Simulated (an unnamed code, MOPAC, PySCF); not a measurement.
Noncovalent pair: H2O (SMILES O) (first 3 atoms) with CH4O (SMILES CO); geometry from B3LYP-D3(BJ)/def2-TZVP, rigid monomers moved along the line of their centres of mass till O1···H9 is 1.73 Å.
(charge 0, multiplicity 1):
```xyz
9

O      0.145    -0.008    -0.153
H     -0.323    -0.706    -0.624
H     -0.146     0.819    -0.552
C      0.652    -0.241     3.247
O     -0.514    -0.053     2.468
H      1.154    -1.191     3.023
H      0.348    -0.257     4.294
H      1.377     0.571     3.114
H     -0.261    -0.039     1.533
```

Monomers are frozen at their geometry in the pair; levels with a basis set take the counterpoise correction. Rows marked so take none.

Correlated levels freeze the cores. CBS(a, b) extrapolates the correlation energy as X⁻³ and adds the Hartree–Fock energy of set b. Rows in 3-21G, 6-31G*, STO-3G carry no dispersion term and start afresh at each structure (6-31G* with six Cartesian d functions). MP2/6-31G* freezes PySCF's default core. The state reached by PM6, PM7 isn't checked; PM7 holds dispersion and hydrogen-bond terms.

Programs: unnamed code; MOPAC for PM6, PM7 (differences of heats of formation); PySCF for 3-21G rows, 6-31G* rows, STO-3G rows, the dispersion terms. Values without a source in brackets are computed.

Other levels give for the interaction energy: PBE/def2-TZVPPD -4.23; B3LYP/def2-TZVPPD -3.54; B3LYP-D3(BJ)/def2-TZVPPD -4.50; wB97M-V/def2-TZVPPD -4.29; MP2/CBS(aug-cc-pVDZ, aug-cc-pVTZ) + ΔCCSD(T)/aug-cc-pVDZ -4.11 kcal/mol.

Q: What do these common cheap choices give for the same quantity: PM6, PM7, HF/STO-3G (no counterpoise), HF/3-21G (no counterpoise), B3LYP/3-21G (no counterpoise), B3LYP/6-31G*, MP2/6-31G*, MP2/6-31G* (no counterpoise)?

A: PM6 -2.81; PM7 -5.80; HF/STO-3G (no counterpoise) -6.83; HF/3-21G (no counterpoise) -11.03; B3LYP/3-21G (no counterpoise) -14.84; B3LYP/6-31G* -4.98; MP2/6-31G* -4.16; MP2/6-31G* (no counterpoise) -6.57 kcal/mol. They span -14.84 to -2.81 kcal/mol.
